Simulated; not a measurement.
Input file for the program: R-CAM-B3LYP/def2-TZVPPD on C2H4 (SMILES C=C). Files ending in .json are basis or fitting sets from the Basis Set Exchange.

Input:
```yaml
crystal:
  periodic: [false, false, false]
  atoms:
    - {symbol: C, position_ang: [0.54158541, -0.47513715, 0.21440206]}
    - {symbol: C, position_ang: [-0.39644416, 0.46075376, 0.22515610]}
    - {symbol: H, position_ang: [0.53829570, -1.28306080, 0.93615322]}
    - {symbol: H, position_ang: [1.34178418, -0.47278051, -0.51613677]}
    - {symbol: H, position_ang: [-0.40370765, 1.26947999, -0.49598543]}
    - {symbol: H, position_ang: [-1.19576630, 0.44792732, 0.95627562]}
basis:
  gaussian:
    orbitals: def2-TZVPPD.json
hamiltonian:
  xc: {name: CAM-B3LYP}
scf: {lower_state_search: off}
```

The head of its log:

```
WARN dft: RAYON_NUM_THREADS=1 ignored (pool sized by the plan → 1); use --threads N
Functional definition: CAM-B3LYP
these checks for a lower state are left out or cut short: stability, starts, cluster_reference, orbital_swaps, neighbouring_geometries, increment
integrals: 0.03 GiB planned
584 factors; their error is unknown
integrals: 0.07 GiB planned
216 factors; integrals over basis functions are off by at most 2.2e-5 eV
mean field: 0.45 GiB planned
mean field evaluation 1: about -2134.3500 eV, gradient 4.0e1 eV
mean field evaluation 2: about -2135.3524 eV, gradient 3.3e1 eV
```

Question: Predict the final total energy.

Answer: -78.5694 hartree.
